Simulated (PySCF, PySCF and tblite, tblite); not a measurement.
# C4H10OS: a path driven as pyramidal inversion, and NMR exchange

How fast is pyramidal inversion in C4H10OS (`CC(C)[S@@](C)=O`), and when do the exchanging lines merge?

Programs: PySCF 2.14.0 with density-fitted response routines of our own, and tblite 0.8.0. All values are computed, except where a source is named. Atoms count from 0 throughout.

## 1. The molecule as given

16 atoms, charge 0, multiplicity 1; geometry from: force field or distance geometry start.

Bonds of the start (Å): C0–C1 1.53, C0–H6 1.10, C0–H7 1.09, C0–H8 1.10, C1–C2 1.51, C1–H9 1.10, C1–S3 1.84, C2–H10 1.10, C2–H11 1.10, C2–H12 1.09, C4–H13 1.09, C4–H14 1.09, C4–H15 1.09, S3–C4 1.82, S3–O5 1.51.

## 2. GFN2-xTB relaxation, start minimum

What the job is given:

```
{"job": {"xc": "GFN2-xTB", "basis": "xTB", "kind": "relax"}, "charge": 0, "multiplicity": 1}
C     -0.721000    -0.901500     0.894900
C     -0.471200     0.370600     0.076500
C     -1.710700     0.774200    -0.679000
S      0.907600     0.158000    -1.117600
C      2.264800     0.159600     0.090000
O      0.809900    -1.227300    -1.698000
H     -1.560600    -0.738700     1.587800
H      0.146400    -1.185000     1.495600
H     -0.985500    -1.748800     0.252800
H     -0.191900     1.183800     0.762800
H     -2.556300     0.958000     0.002800
H     -1.553000     1.696200    -1.248300
H     -2.035500     0.004200    -1.382300
H      2.251700     1.090900     0.652000
H      3.204000     0.109900    -0.467600
H      2.193800    -0.695100     0.766000
```

The run is started by

```
OMP_NUM_THREADS=1 python ens_run.py task.json out
```

This one command runs the whole study; its stages follow in the order run.

The program printed:

```text
step      E/eV     max force
  0    -570.07390    2.088
  1    -570.15604    0.859
  2    -570.16875    0.244
  3    -570.17364    0.171
  4    -570.17660    0.162
  5    -570.17958    0.166
  6    -570.18115    0.097
  7    -570.18226    0.088
  8    -570.18337    0.095
  9    -570.18477    0.121
 10    -570.18621    0.118
 11    -570.18742    0.070
 12    -570.18834    0.072
 13    -570.18918    0.077
 14    -570.19003    0.098
 15    -570.19081    0.080
 16    -570.19144    0.064
 17    -570.19196    0.053
 18    -570.19244    0.057
 19    -570.19289    0.056
 20    -570.19325    0.051
 21    -570.19353    0.049
 22    -570.19381    0.044
 23    -570.19418    0.052
 24    -570.19466    0.055
 25    -570.19520    0.061
 26    -570.19572    0.057
 27    -570.19625    0.054
 28    -570.19689    0.067
 29    -570.19771    0.067
 30    -570.19848    0.070
 31    -570.19907    0.062
 32    -570.19959    0.064
 33    -570.20003    0.056
 34    -570.20047    0.070
 35    -570.20103    0.060
 36    -570.20163    0.067
 37    -570.20220    0.075
 38    -570.20263    0.057
 39    -570.20295    0.037
 40    -570.20318    0.035
 41    -570.20346    0.048
 42    -570.20365    0.035
 43    -570.20377    0.023
 44    -570.20383    0.019
 45    -570.20390    0.026
 46    -570.20399    0.038
 47    -570.20409    0.033
 48    -570.20416    0.018
 49    -570.20422    0.018
 50    -570.20430    0.035
 51    -570.20440    0.048
 52    -570.20451    0.039
 53    -570.20458    0.017
 54    -570.20462    0.017
 55    -570.20466    0.023
 56    -570.20471    0.030
 57    -570.20478    0.023
 58    -570.20483    0.020
 59    -570.20487    0.020
 60    -570.20493    0.032
 61    -570.20501    0.042
 62    -570.20510    0.033
 63    -570.20518    0.022
 64    -570.20523    0.022
 65    -570.20528    0.021
 66    -570.20532    0.017
 67    -570.20533    0.010
 68    -570.20535    0.008
 69    -570.20536    0.014
 70    -570.20538    0.019
 71    -570.20540    0.016
 72    -570.20541    0.008
 73    -570.20542    0.008
 74    -570.20543    0.011
 75    -570.20545    0.019
 76    -570.20547    0.020
 77    -570.20550    0.014
 78    -570.20553    0.016
 79    -570.20556    0.011
 80    -570.20558    0.012
 81    -570.20559    0.008
 82    -570.20560    0.009
 83    -570.20561    0.007
 84    -570.20561    0.005
 85    -570.20562    0.004
 86    -570.20562    0.004
 87    -570.20562    0.005
 88    -570.20563    0.007
 89    -570.20563    0.007
 90    -570.20564    0.008
 91    -570.20565    0.009
 92    -570.20566    0.012
 93    -570.20568    0.015
 94    -570.20571    0.017
 95    -570.20576    0.022
 96    -570.20581    0.018
 97    -570.20586    0.017
 98    -570.20591    0.015
 99    -570.20595    0.021
100    -570.20602    0.025
101    -570.20607    0.017
102    -570.20609    0.011
103    -570.20610    0.007
104    -570.20611    0.005
105    -570.20611    0.004
106    -570.20611    0.004
107    -570.20611    0.004
108    -570.20611    0.003
```

The energy fell by 0.132 eV, and the atoms moved 0.17 Å (root mean square).

## 3. Relaxed scan, inversion

What the job is given:

```
{"job": {"xc": "GFN2-xTB", "basis": "xTB", "coordinate": [["t", [5, 1, 4, 3], 0.3333333333333333], ["t", [1, 4, 5, 3], 0.3333333333333333], ["t", [4, 5, 1, 3], 0.3333333333333333]], "kind": "drive"}, "charge": 0, "multiplicity": 1}
C     -0.675718    -0.852832     0.925814
C     -0.503133     0.428296     0.138113
C     -1.742105     0.773602    -0.672034
S      0.868704     0.216702    -1.129386
C      2.267308     0.087382     0.073822
O      0.689596    -1.129006    -1.676821
H     -1.655201    -0.885144     1.398699
H      0.079509    -0.956638     1.701429
H     -0.597153    -1.696577     0.239437
H     -0.207082     1.269066     0.766983
H     -2.603521     0.919330    -0.022517
H     -1.583299     1.683128    -1.247852
H     -1.961718    -0.038125    -1.362700
H      2.285235     0.979734     0.688110
H      3.181575     0.016680    -0.506380
H      2.149405    -0.806654     0.673874
```

The program printed:

```text
point  coordinate     E/eV
  0     37.500     -570.08257
  1     29.600     -569.70183
  2     20.500     -569.09934
  3     10.300     -568.32903
  4     -0.700     -567.51924
  5    -29.700     -569.60452
  6    -37.600     -570.05693
  7    -44.000     -570.19699
```

The highest point is number 4, 59.1 kcal/mol above the first.

## 4. Nudged elastic band, leg 1

The job, as its differences from that of step 3:

```diff
@@ -1,2 +1,2 @@
-{"job": {"xc": "GFN2-xTB", "basis": "xTB", "coordinate": [["t", [5, 1, 4, 3], 0.3333333333333333], ["t", [1, 4, 5, 3], 0.3333333333333333], ["t", [4, 5, 1, 3], 0.3333333333333333]], "kind": "drive"}, "charge": 0, "multiplicity": 1}
+{"job": {"xc": "GFN2-xTB", "basis": "xTB", "kind": "neb"}, "charge": 0, "multiplicity": 1}
 C     -0.675718    -0.852832     0.925814
```

The program printed:

```text
image   E - E0 / eV
  0       0.0000
  1       0.3493
  2       3.4268
  3      14.3058
  4       6.3910
  5       0.1315
  6       0.0065
```

The run did not converge, so its numbers are no properties of the molecule.

## 5. Saddle search, leg 1

What the job is given:

```
{"job": {"xc": "GFN2-xTB", "basis": "xTB", "kind": "saddle"}, "charge": 0, "multiplicity": 1}
C     -1.097534    -0.909642     1.139042
C     -0.640253     0.248995     0.270147
C     -1.662768     0.667010    -0.756055
S      0.925124    -0.096522    -0.712114
C      2.598914     0.157210    -0.003143
O      0.854443    -0.577784    -2.159332
H     -1.967168    -0.626084     1.731248
H     -0.306024    -1.212454     1.821384
H     -1.368988    -1.761150     0.518826
H     -0.282981     1.084157     0.864324
H     -2.551011     1.041057    -0.247669
H     -1.265736     1.446179    -1.398367
H     -1.947489    -0.176948    -1.379124
H      2.467618     0.959107     0.706855
H      3.181771     0.470651    -0.860943
H      3.062083    -0.713783     0.464918
```

The program printed:

```text
step      E/eV     max force
  0    -567.51924   2.2335
  1    -567.53860   1.5046
  2    -567.55064   1.0596
  3    -567.55744   0.6936
  4    -567.56244   0.3915
  5    -567.56768   0.2281
  6    -567.57297   0.1519
  7    -567.57592   0.1646
  8    -567.57804   0.1512
  9    -567.57942   0.0971
 10    -567.58000   0.0641
 11    -567.58027   0.0192
 12    -567.58030   0.0071
 13    -567.58030   0.0014
lowest wavenumbers (cm-1): -1172.7 32.3 96.1 122.6 172.6 203.8
```

Point group Cs; 1 imaginary mode, 1173i cm⁻¹, carried by S3, O5, C4. It was not shown to link both ends.

## 6. Shieldings, start: PBE0/pcSseg-1 in tetrahydrofuran

What the job is given:

```
{"job": {"kind": "nmr", "xc": "PBE0", "basis": "pcSseg-1", "solvent": "tetrahydrofuran", "pop": false}, "charge": 0, "multiplicity": 1}
C     -0.675718    -0.852832     0.925814
C     -0.503133     0.428296     0.138113
C     -1.742105     0.773602    -0.672034
S      0.868704     0.216702    -1.129386
C      2.267308     0.087382     0.073822
O      0.689596    -1.129006    -1.676821
H     -1.655201    -0.885144     1.398699
H      0.079509    -0.956638     1.701429
H     -0.597153    -1.696577     0.239437
H     -0.207082     1.269066     0.766983
H     -2.603521     0.919330    -0.022517
H     -1.583299     1.683128    -1.247852
H     -1.961718    -0.038125    -1.362700
H      2.285235     0.979734     0.688110
H      3.181575     0.016680    -0.506380
H      2.149405    -0.806654     0.673874
```

The program printed:

```text
coarse grid: 13256 points
cycle   1  E = -631.1692201140  dE =  7.466e-01  |g| = 8.698e-01  |ddm| = 3.519e+00
cycle   2  E = -630.7896591797  dE =  3.796e-01  |g| = 1.625e+00  |ddm| = 2.489e+00
cycle   3  E = -631.3055156170  dE = -5.159e-01  |g| = 2.002e-01  |ddm| = 1.983e+00
cycle   4  E = -631.3140760180  dE = -8.560e-03  |g| = 6.444e-02  |ddm| = 2.200e-01
cycle   5  E = -631.3150743504  dE = -9.983e-04  |g| = 1.294e-02  |ddm| = 6.792e-02
cycle   6  E = -631.3151103617  dE = -3.601e-05  |g| = 4.044e-03  |ddm| = 1.489e-02
cycle   7  E = -631.3151140703  dE = -3.709e-06  |g| = 8.042e-04  |ddm| = 3.811e-03
final grid: 121512 points
cycle   8  E = -631.3639946362  dE = -2.945e-05  |g| = 1.157e-02  |ddm| = 2.804e-02
cycle   9  E = -631.3639559776  dE =  3.866e-05  |g| = 1.776e-02  |ddm| = 2.591e-02
cycle  10  E = -631.3640240907  dE = -6.811e-05  |g| = 2.610e-03  |ddm| = 1.718e-02
cycle  11  E = -631.3640253818  dE = -1.291e-06  |g| = 1.601e-04  |ddm| = 2.040e-03
cycle  12  E = -631.3640253868  dE = -5.071e-09  |g| = 9.073e-05  |ddm| = 2.442e-04
cycle  13  E = -631.3640253887  dE = -1.820e-09  |g| = 1.954e-05  |ddm| = 7.928e-05
cycle  14  E = -631.3640253887  dE = -8.095e-11  |g| = 4.393e-06  |ddm| = 1.969e-05
converged SCF energy = -631.3640253887

GIAO shielding tensors (ppm)
atom      isotropic    diamagn.    paramagn.     s11        s22        s33       span
  0 C      178.530     249.851     -71.321    159.396    177.348    198.846     39.450
  1 C      128.893     253.565    -124.672    109.263    115.226    162.191     52.928
  2 C      166.800     247.960     -81.159    143.397    167.839    189.165     45.768
  3 S      195.006    1054.491    -859.485     54.609    140.338    390.072    335.464
  4 C      143.907     254.417    -110.510    106.728    136.176    188.817     82.089
  5 O      327.941     400.596     -72.656    131.552    351.468    500.803    369.251
  6 H       30.824      30.796       0.028     25.624     29.142     37.706     12.081
  7 H       30.476      31.750      -1.274     24.872     28.547     38.008     13.136
  8 H       29.838      31.737      -1.899     25.415     29.987     34.112      8.697
  9 H       29.289      33.806      -4.517     25.635     28.367     33.866      8.231
 10 H       30.358      29.500       0.859     25.472     28.231     37.373     11.901
 11 H       30.356      29.818       0.538     25.557     27.808     37.703     12.146
 12 H       30.449      30.497      -0.048     26.505     29.553     35.289      8.784
 13 H       29.898      30.997      -1.099     25.494     27.709     36.492     10.998
 14 H       28.919      28.816       0.104     25.615     26.521     34.622      9.007
 15 H       29.216      31.714      -2.498     25.211     29.548     32.888      7.677
```

It took 18 s on 1 thread of Arm Neoverse V1, shared host; peak memory 0.84 GiB.

In short: HOMO -6.67 eV, LUMO 1.09 eV; dipole 4.71 D.

(Continued in part 2 of 2.)
